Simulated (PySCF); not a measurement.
Geometries of 4 isomers of C4H4O2, from PBE0-D3(BJ)/def2-SVP geometry optimisation, gas phase (PySCF). One conformer each, no zero-point energy, no frequencies.

**Question.** Which is lowest in electronic energy at this level?
A.
```xyz
10
angstrom
C     -1.861    0.029    0.233
C     -0.616    0.436   -0.035
C      0.516   -0.508    0.049
O      0.430   -1.681    0.338
C      1.904    0.056   -0.256
O      2.105    1.201   -0.552
H     -2.715    0.708    0.180
H     -2.043   -1.013    0.514
H     -0.380    1.465   -0.319
H      2.712   -0.712   -0.172
```
B.
```xyz
10
angstrom
O      2.411   -0.657    0.605
C      1.284   -0.378    0.323
C      0.658    0.949    0.099
C     -0.632    0.761   -0.191
C     -0.915   -0.705   -0.174
O      0.310   -1.318    0.148
H      1.216    1.880    0.177
H     -1.385    1.519   -0.411
H     -1.270   -1.074   -1.153
H     -1.676   -0.977    0.579
```
C.
```xyz
10
angstrom
C      0.003    1.309   -0.213
C     -0.033   -0.018   -0.019
C     -1.255   -0.668    0.544
O     -2.254   -0.059    0.830
C      1.131   -0.869   -0.352
O      1.162   -2.062   -0.193
H      0.888    1.803   -0.624
H     -0.869    1.919    0.042
H     -1.174   -1.771    0.680
H      2.007   -0.314   -0.778
```
D.
```xyz
10
angstrom
O      1.889    0.556    1.353
C      1.834   -0.192    0.419
O      0.752   -0.498   -0.291
C     -0.494    0.104    0.076
C     -1.471    0.298   -1.007
C     -1.706   -0.689   -0.186
H      2.703   -0.747    0.005
H     -0.361    0.779    0.928
H     -1.740    0.876   -1.887
H     -2.317   -1.535    0.120
```

**Answer.** B. That is 2(5H)-furanone, `O=C1C=CCO1`, 26.5 kcal/mol below the next.

| SMILES | atoms numbered as above | E (Eh) | relative (kcal/mol) | relative (kJ/mol) | dipole (D) |
| --- | --- | --- | --- | --- | --- |
| O=C1C=CCO1 | [O:1]=[C:2]1[CH:3]=[CH:4][CH2:5][O:6]1 | -304.70913 | 0.0 | 0.0 | 4.85 |
| C=C(C=O)C=O | [CH2:1]=[C:2]([CH:3]=[O:4])[CH:5]=[O:6] | -304.66695 | 26.5 | 110.8 | 3.05 |
| C=CC(=O)C=O | [CH2:1]=[CH:2][C:3](=[O:4])[CH:5]=[O:6] | -304.66337 | 28.7 | 120.1 | 1.49 |
| O=COC1C=C1 | [O:1]=[CH:2][O:3][CH:4]1[CH:5]=[CH:6]1 | -304.62452 | 53.1 | 222.2 | 2.71 |

As drawn, the highest has a three-membered ring, which the lowest lacks.

Timing: 4 timed runs behind this (PBE0-D3(BJ)/def2-SVP geometry optimisation; inputs of 10 atoms) took 13 to 32 s of wall time each, on one thread of Arm Neoverse V1 or Arm Neoverse V2 (where recorded). Some hosts were shared, so the times are rough.
